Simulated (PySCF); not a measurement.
**AlH3F− (SMILES [H][Al-]([H])([H])[F]): CISD/STO-6G**

What is the energy change on altering one bond length of AlH3F− at CISD/STO-6G? 

The calculation is run with PySCF 2.14.0.

15 further runs of the same task are left out: 3 that didn't finish, 12 set aside as unsound or not needed.

## (1) Starting point

The species is AlH3F− (5 atoms), meant as a singlet with charge -1. SMILES: `[H][Al-]([H])([H])[F]`. Geometry: a GFN2-xTB relaxation, a rough one for these elements and not checked as a minimum.

Bond lengths: Al1–F2 1.696 Å, Al1–H3 1.614 Å, Al1–H4 1.615 Å, Al1–H5 1.614 Å. Angles: F2–Al1–H3 108.1°, F2–Al1–H4 108.2°, F2–Al1–H5 108.2°, H3–Al1–H4 110.7°, H3–Al1–H5 110.8°, H4–Al1–H5 110.8°.

## (2) A single-point energy at CISD/STO-6G

run.py reads:

```python
from pyscf import gto, scf, ci

mol = gto.M(
    atom='''
Al    -0.000570     0.000210    -0.037540
F      0.011440    -0.019350     1.657940
H      1.529880     0.011490    -0.550320
H     -0.774560     1.332620    -0.519830
H     -0.766190    -1.324970    -0.550240
''',
    verbose=3,
    max_memory=1860,
    charge=-1,
    basis='sto-6g',
)

mf = scf.RHF(mol)
mf.conv_tol = 1e-10
mf.kernel()
if not mf.converged:
    mf = mf.newton().run(mf.mo_coeff, mf.mo_occ)

cisd = ci.CISD(mf, frozen=6)
cisd.kernel()
etot = cisd.e_tot
print('E = %.10f Eh' % etot)
```

The run is started by

```console
$ OMP_NUM_THREADS=1 python run.py
```

Standard output:

```text
converged SCF energy = -341.571363305232
E(RCISD) = -341.6313070266411  E_corr = -0.05994372140872507
E = -341.6313070266 Eh
```

Wall time 0.85 s (1 thread of Arm Neoverse V1, shared host); peak memory 0.1 GiB.

## (3) The distorted shape

run.py reads:

```python
from pyscf import gto, scf, ci

mol = gto.M(
    atom='''
Al    -0.012425     0.018880    -1.673026
F      0.021618    -0.036566     3.133053
H      2.879706     0.040196    -2.642039
H     -1.475054     2.536770    -2.584422
H     -1.459237    -2.485347    -2.641888
''',
    charge=-1,
    basis='sto-6g',
    max_memory=1860,
    spin=0,
    unit='bohr',
    verbose=4,
)

mf = scf.RHF(mol)
mf.conv_tol = 1e-10
mf.kernel()
if not mf.converged:
    mf = mf.newton().run(mf.mo_coeff, mf.mo_occ)

cisd = ci.CISD(mf, frozen=6)
cisd.kernel()
e_tot = cisd.e_tot
print(f'total energy: {e_tot:.8f} hartree')
```

The run is started by

```console
$ OMP_NUM_THREADS=1 python run.py
```

Standard output:

```text
PySCF version 2.14.0

[INPUT] num. atoms = 5
[INPUT] num. electrons = 26
[INPUT] charge = -1
[INPUT] spin (= nelec alpha-beta = 2S) = 0
[INPUT] symmetry False subgroup None
[INPUT] Mole.unit = bohr
[INPUT] Symbol           X                Y                Z      unit          X                Y                Z       unit  Magmom
[INPUT]  1 Al    -0.006575026846   0.009990865742  -0.885327232477 AA   -0.012425000000   0.018880000000  -1.673026000000 Bohr   0.0
[INPUT]  2 F      0.011439752946  -0.019349893895   1.657940248205 AA    0.021618000000  -0.036566000000   3.133053000000 Bohr   0.0
[INPUT]  3 H      1.523874789350   0.021270807170  -1.398106829162 AA    2.879706000000   0.040196000000  -2.642039000000 Bohr   0.0
[INPUT]  4 H     -0.780564961676   1.342400873346  -1.367617225800 AA   -1.475054000000   2.536770000000  -2.584422000000 Bohr   0.0
[INPUT]  5 H     -0.772194965731  -1.315188993628  -1.398026923403 AA   -1.459237000000  -2.485347000000  -2.641888000000 Bohr   0.0

nuclear repulsion = 41.9134600339614
number of shells = 11
number of NR pGTOs = 102
number of NR cGTOs = 17
basis = sto-6g
ecp = {}

******** <class 'pyscf.scf.hf.RHF'> ********
method = RHF
initial guess = minao
damping factor = 0
level_shift factor = 0
DIIS = <class 'pyscf.scf.diis.CDIIS'>
diis_start_cycle = 1
diis_space = 8
diis_damp = 0
SCF conv_tol = 1e-10
SCF conv_tol_grad = None
SCF max_cycles = 50
direct_scf = True
direct_scf_tol = 1e-13
Set gradient conv threshold to 1e-05
Initial guess from minao.
init E= -340.612568940332
  HOMO = -0.321739704332579  LUMO = 0.0944737437532944  gap/eV = 11.32574
cycle= 1 E= -341.309943556141  delta_E= -0.697  |g|= 0.223  |ddm|= 1.93
  HOMO = 0.246828170410435  LUMO = 0.527726338070865  gap/eV = 7.64363
cycle= 2 E= -341.385695795941  delta_E= -0.0758  |g|= 0.0585  |ddm|= 0.95
  HOMO = 0.0873004228584435  LUMO = 0.557210999604629  gap/eV = 12.78692
cycle= 3 E= -341.387932294661  delta_E= -0.00224  |g|= 0.0117  |ddm|= 0.128
  HOMO = 0.0774384981666995  LUMO = 0.551047354946039  gap/eV = 12.88755
cycle= 4 E= -341.388028694886  delta_E= -9.64e-05  |g|= 0.00171  |ddm|= 0.0287
  HOMO = 0.0801863621514854  LUMO = 0.550546475040281  gap/eV = 12.79915
cycle= 5 E= -341.388030831071  delta_E= -2.14e-06  |g|= 0.000179  |ddm|= 0.005
  HOMO = 0.0800561267755283  LUMO = 0.550760339737133  gap/eV = 12.80851
cycle= 6 E= -341.388030854153  delta_E= -2.31e-08  |g|= 4.08e-05  |ddm|= 0.000563
  HOMO = 0.0801105728062638  LUMO = 0.550733994796207  gap/eV = 12.80632
cycle= 7 E= -341.388030855677  delta_E= -1.52e-09  |g|= 2.92e-06  |ddm|= 0.000133
  HOMO = 0.0801113577669178  LUMO = 0.550733243845454  gap/eV = 12.80627
cycle= 8 E= -341.388030855682  delta_E= -5.8e-12  |g|= 4.24e-07  |ddm|= 8.41e-06
  HOMO = 0.0801117788124142  LUMO = 0.55073294499816  gap/eV = 12.80625
Extra cycle  E= -341.388030855683  delta_E= -5.68e-13  |g|= 1.33e-07  |ddm|= 1.52e-06
converged SCF energy = -341.388030855683

******** <class 'pyscf.ci.cisd.RCISD'> ********
CISD nocc = 7, nmo = 11
frozen orbitals 6
max_cycle = 50
direct = 0
conv_tol = 1e-09
max_cycle = 50
max_space = 12
lindep = 0
nroots = 1
Init t2, MP2 energy = -0.0597409919475591
RCISD converged
E(RCISD) = -341.4723372434851  E_corr = -0.08430638780214772
total energy: -341.47233724 hartree
```

It took 0.9 s on 1 thread of Arm Neoverse V1, shared host; peak memory 0.1 GiB.

## (4) Outcome

Level: CISD/STO-6G, 6 core orbitals frozen.

| quantity | value |
| --- | --- |
| first shape: total energy | -341.63131 Eh |
| first shape: HOMO energy (Hartree–Fock orbitals) | -1.14 eV |
| first shape: LUMO energy (Hartree–Fock orbitals) | 22.03 eV |
| first shape: HOMO–LUMO gap (to an unbound level, set by the basis) | 23.17 eV |
| first shape: correlation energy (6 core orbitals frozen) | -59.9 mEh |
| distorted shape: total energy | -341.47234 Eh |
| distorted shape: HOMO energy (Hartree–Fock orbitals) | 2.18 eV |
| distorted shape: LUMO energy (Hartree–Fock orbitals) | 14.99 eV |
| distorted shape: HOMO–LUMO gap (to an unbound level, set by the basis) | 12.81 eV |
| distorted shape: correlation energy (6 core orbitals frozen) | -84.3 mEh |
| energy change with the Al1–F2 bond stretched from 1.696 to 2.544 Å | 4.326 eV |

What this shows: With the Al1–F2 bond stretched from 1.696 to 2.544 Å the energy rises by 4.33 eV (100 kcal/mol). The first shape isn't relaxed at this level, so the change isn't measured from a minimum. The minimal basis adds a large error of its own. The HOMO (distorted shape) lies at positive energy, 2.18 eV: the electron is unbound at this level or held by a compact basis; values depend on the basis.
